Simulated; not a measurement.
Born–Oppenheimer molecular dynamics of CH9AlSi (12 atoms, charge 0, multiplicity 1). It starts at the highest image of a converged band. Of that band: Neighbouring images differ by up to 2.1 eV, so the band resolves the path poorly. A vibrational analysis at the climbing image gives one clearly imaginary mode, 1776i cm⁻¹: a first-order saddle point.

Computed with an electronic-structure code, UHF/def2-SVP.

```
ensemble                      : NVE (velocity Verlet)
time step                     : 0.5 fs
steps asked                   : 200
starting velocities drawn for : 100 K
seed                          : 9378
```

Frames 0.5 fs apart, positions in Å, forces in eV/Å.

Velocities at 20.0 fs (Å/ps):

```
Al 3.98 5.65 -9.71
C -6.58 -3.76 -9.62
H -12.68 -8.11 34.16
H -15.02 -29.64 31.31
H -5.19 4.11 -6.14
Si 0.70 -2.25 12.19
H 42.20 21.34 0.73
H -18.90 -9.04 6.56
H -39.37 -20.51 1.50
H 6.39 -8.79 3.95
H 1.50 1.82 -31.89
H -6.56 5.29 -5.09
```

```xyz
12
Properties=species:S:1:pos:R:3:forces:R:3 time_fs=20.0 energy_less_start_eV=-0.881 T=783
Al -0.904 -0.233 -0.933 -0.72 0.38 -3.53
C 0.916 0.711 -1.238 0.08 0.27 -0.62
H -1.199 -1.749 -1.358 0.16 0.19 0.12
H -2.121 0.704 -0.555 -0.21 0.05 -0.13
H -0.159 -0.085 0.319 1.77 -0.31 4.83
Si -0.263 -0.525 1.799 -0.91 -0.23 -0.90
H 1.164 1.071 -2.239 -0.15 0.06 -0.14
H 1.783 0.100 -0.952 -0.25 -0.33 0.00
H 0.993 1.592 -0.574 -0.33 -0.16 -0.21
H 0.916 -1.351 2.052 0.23 0.01 0.11
H -1.504 -1.356 1.753 0.28 0.22 0.51
H -0.357 0.716 2.592 0.03 -0.16 -0.04
12
Properties=species:S:1:pos:R:3:forces:R:3 time_fs=20.5 energy_less_start_eV=-0.904 T=801
Al -0.902 -0.230 -0.938 -0.77 0.29 -3.40
C 0.912 0.709 -1.242 0.13 0.28 -0.86
H -1.205 -1.753 -1.341 0.18 0.21 0.09
H -2.129 0.689 -0.539 -0.18 0.07 -0.16
H -0.160 -0.083 0.322 1.74 -0.33 4.80
Si -0.263 -0.526 1.805 -0.85 -0.25 -1.08
H 1.185 1.082 -2.239 -0.24 -0.02 0.01
H 1.774 0.095 -0.949 -0.21 -0.33 0.02
H 0.972 1.582 -0.573 -0.27 -0.04 -0.12
H 0.920 -1.355 2.054 0.16 0.07 0.12
H -1.503 -1.355 1.738 0.27 0.21 0.56
H -0.360 0.718 2.590 0.03 -0.16 0.00
12
Properties=species:S:1:pos:R:3:forces:R:3 time_fs=21.0 energy_less_start_eV=-0.982 T=860
Al -0.900 -0.228 -0.944 -0.72 0.24 -3.11
C 0.909 0.707 -1.248 0.18 0.29 -1.08
H -1.210 -1.756 -1.323 0.20 0.23 0.07
H -2.137 0.675 -0.524 -0.13 0.08 -0.19
H -0.156 -0.082 0.336 1.60 -0.33 4.44
Si -0.263 -0.528 1.811 -0.76 -0.30 -1.11
H 1.206 1.093 -2.239 -0.34 -0.11 0.16
H 1.763 0.089 -0.945 -0.19 -0.33 0.05
H 0.952 1.571 -0.573 -0.21 0.08 -0.03
H 0.923 -1.359 2.057 0.09 0.11 0.14
H -1.501 -1.353 1.724 0.24 0.18 0.61
H -0.363 0.720 2.587 0.03 -0.15 0.06
12
Properties=species:S:1:pos:R:3:forces:R:3 time_fs=21.5 energy_less_start_eV=-1.095 T=947
Al -0.898 -0.225 -0.949 -0.60 0.22 -2.69
C 0.906 0.705 -1.253 0.23 0.29 -1.26
H -1.216 -1.759 -1.306 0.23 0.24 0.04
H -2.145 0.660 -0.510 -0.07 0.09 -0.21
H -0.148 -0.082 0.361 1.38 -0.29 3.78
Si -0.263 -0.529 1.817 -0.65 -0.38 -0.99
H 1.225 1.103 -2.238 -0.45 -0.20 0.30
H 1.753 0.083 -0.942 -0.16 -0.31 0.06
H 0.930 1.561 -0.573 -0.15 0.19 0.05
H 0.927 -1.363 2.060 0.01 0.16 0.17
H -1.499 -1.351 1.711 0.20 0.14 0.64
H -0.366 0.722 2.585 0.03 -0.14 0.12
12
Properties=species:S:1:pos:R:3:forces:R:3 time_fs=22.0 energy_less_start_eV=-1.218 T=1041
Al -0.896 -0.222 -0.955 -0.46 0.21 -2.23
C 0.903 0.704 -1.258 0.27 0.28 -1.38
H -1.220 -1.761 -1.288 0.25 0.25 0.02
H -2.154 0.646 -0.495 0.00 0.09 -0.24
H -0.138 -0.083 0.395 1.15 -0.21 2.88
Si -0.263 -0.530 1.822 -0.53 -0.48 -0.71
H 1.244 1.113 -2.237 -0.54 -0.28 0.41
H 1.742 0.075 -0.938 -0.15 -0.28 0.07
H 0.909 1.551 -0.573 -0.09 0.27 0.11
H 0.932 -1.367 2.063 -0.06 0.19 0.20
H -1.496 -1.349 1.700 0.14 0.10 0.67
H -0.369 0.724 2.583 0.02 -0.13 0.19
12
Properties=species:S:1:pos:R:3:forces:R:3 time_fs=22.5 energy_less_start_eV=-1.322 T=1120
Al -0.894 -0.219 -0.961 -0.34 0.20 -1.76
C 0.900 0.702 -1.264 0.30 0.27 -1.41
H -1.224 -1.763 -1.270 0.27 0.26 0.00
H -2.163 0.632 -0.482 0.08 0.09 -0.26
H -0.124 -0.084 0.435 0.93 -0.07 1.80
Si -0.262 -0.531 1.828 -0.41 -0.63 -0.27
H 1.261 1.123 -2.235 -0.63 -0.35 0.49
H 1.730 0.067 -0.935 -0.14 -0.24 0.07
H 0.887 1.542 -0.572 -0.03 0.32 0.15
H 0.936 -1.370 2.066 -0.13 0.22 0.24
H -1.493 -1.346 1.691 0.08 0.05 0.69
H -0.372 0.725 2.581 0.02 -0.13 0.27
12
Properties=species:S:1:pos:R:3:forces:R:3 time_fs=23.0 energy_less_start_eV=-1.383 T=1167
Al -0.893 -0.216 -0.967 -0.25 0.19 -1.35
C 0.896 0.700 -1.270 0.33 0.28 -1.36
H -1.228 -1.764 -1.252 0.29 0.26 -0.03
H -2.171 0.619 -0.469 0.16 0.08 -0.28
H -0.108 -0.085 0.480 0.77 0.14 0.60
Si -0.262 -0.532 1.834 -0.33 -0.81 0.34
H 1.276 1.131 -2.231 -0.69 -0.40 0.52
H 1.718 0.059 -0.931 -0.14 -0.19 0.07
H 0.865 1.533 -0.572 0.03 0.34 0.16
H 0.939 -1.373 2.071 -0.19 0.23 0.28
H -1.490 -1.343 1.683 0.01 0.00 0.71
H -0.375 0.725 2.580 0.00 -0.12 0.35
12
Properties=species:S:1:pos:R:3:forces:R:3 time_fs=23.5 energy_less_start_eV=-1.391 T=1173
Al -0.891 -0.213 -0.974 -0.21 0.16 -1.01
C 0.893 0.699 -1.277 0.34 0.28 -1.23
H -1.231 -1.764 -1.235 0.31 0.26 -0.05
H -2.179 0.605 -0.457 0.24 0.09 -0.31
H -0.091 -0.086 0.527 0.69 0.42 -0.67
Si -0.262 -0.534 1.839 -0.27 -1.04 1.09
H 1.290 1.139 -2.227 -0.74 -0.43 0.51
H 1.706 0.050 -0.927 -0.15 -0.13 0.05
H 0.844 1.526 -0.570 0.10 0.32 0.14
H 0.942 -1.375 2.075 -0.24 0.23 0.33
H -1.486 -1.340 1.677 -0.06 -0.05 0.71
H -0.378 0.726 2.580 -0.01 -0.11 0.44
12
Properties=species:S:1:pos:R:3:forces:R:3 time_fs=24.0 energy_less_start_eV=-1.347 T=1139
Al -0.889 -0.210 -0.980 -0.21 0.13 -0.74
C 0.891 0.697 -1.283 0.32 0.29 -1.01
H -1.233 -1.764 -1.217 0.33 0.25 -0.08
H -2.187 0.592 -0.445 0.31 0.09 -0.33
H -0.071 -0.086 0.572 0.69 0.74 -1.91
Si -0.262 -0.535 1.845 -0.27 -1.29 1.92
H 1.303 1.145 -2.221 -0.76 -0.44 0.45
H 1.694 0.041 -0.922 -0.16 -0.07 0.04
H 0.822 1.519 -0.569 0.16 0.27 0.08
H 0.945 -1.376 2.081 -0.28 0.23 0.38
H -1.483 -1.338 1.673 -0.12 -0.10 0.70
H -0.381 0.726 2.581 -0.03 -0.11 0.51
12
Properties=species:S:1:pos:R:3:forces:R:3 time_fs=24.5 energy_less_start_eV=-1.270 T=1081
Al -0.888 -0.207 -0.986 -0.24 0.10 -0.53
C 0.888 0.696 -1.290 0.28 0.31 -0.74
H -1.234 -1.763 -1.200 0.34 0.24 -0.11
H -2.193 0.579 -0.434 0.38 0.10 -0.35
H -0.050 -0.084 0.612 0.74 1.05 -3.01
Si -0.262 -0.537 1.851 -0.30 -1.53 2.70
H 1.313 1.150 -2.214 -0.74 -0.42 0.34
H 1.681 0.031 -0.918 -0.17 0.00 0.01
H 0.801 1.512 -0.567 0.23 0.19 0.01
H 0.947 -1.377 2.088 -0.30 0.21 0.42
H -1.480 -1.335 1.670 -0.18 -0.14 0.67
H -0.384 0.726 2.583 -0.04 -0.11 0.58
12
Properties=species:S:1:pos:R:3:forces:R:3 time_fs=25.0 energy_less_start_eV=-1.190 T=1022
Al -0.886 -0.204 -0.993 -0.30 0.06 -0.37
C 0.885 0.695 -1.297 0.22 0.31 -0.42
H -1.234 -1.761 -1.183 0.36 0.22 -0.13
H -2.199 0.566 -0.424 0.44 0.12 -0.38
H -0.028 -0.080 0.645 0.81 1.30 -3.82
Si -0.263 -0.539 1.857 -0.35 -1.70 3.28
H 1.322 1.155 -2.206 -0.70 -0.37 0.19
H 1.668 0.022 -0.914 -0.17 0.07 -0.02
H 0.780 1.507 -0.565 0.30 0.10 -0.08
H 0.948 -1.378 2.095 -0.32 0.19 0.47
H -1.478 -1.333 1.669 -0.24 -0.18 0.64
H -0.387 0.726 2.586 -0.06 -0.12 0.64
12
Properties=species:S:1:pos:R:3:forces:R:3 time_fs=25.5 energy_less_start_eV=-1.140 T=983
Al -0.885 -0.201 -1.000 -0.36 0.02 -0.25
C 0.882 0.693 -1.304 0.13 0.31 -0.08
H -1.234 -1.759 -1.166 0.37 0.19 -0.16
H -2.204 0.553 -0.415 0.49 0.14 -0.40
H -0.003 -0.072 0.669 0.85 1.43 -4.21
Si -0.263 -0.541 1.864 -0.37 -1.74 3.54
H 1.329 1.158 -2.198 -0.63 -0.30 0.01
H 1.654 0.013 -0.909 -0.18 0.13 -0.05
H 0.760 1.501 -0.564 0.37 0.01 -0.18
H 0.949 -1.378 2.104 -0.32 0.16 0.51
H -1.476 -1.331 1.669 -0.28 -0.20 0.60
H -0.390 0.725 2.591 -0.07 -0.14 0.67
```

Of the whole run (100 fs, mean temperature of the second half 1429 K): The conserved energy stayed within 0.49 meV per atom of its start (net change -0.19 meV per atom), so the integration is sound. The system heated up, since it started high on the potential surface and ran downhill. A run of 0.1 ps of so small a system gives no equilibrium averages. The orbitals stay closed-shell, which can raise the energy where a bond breaks towards radicals; this wasn't checked here.

Time of the run: 2.6 min on 2 threads of Arm Neoverse V2, with other jobs on the host, peak memory 0.2 GiB.
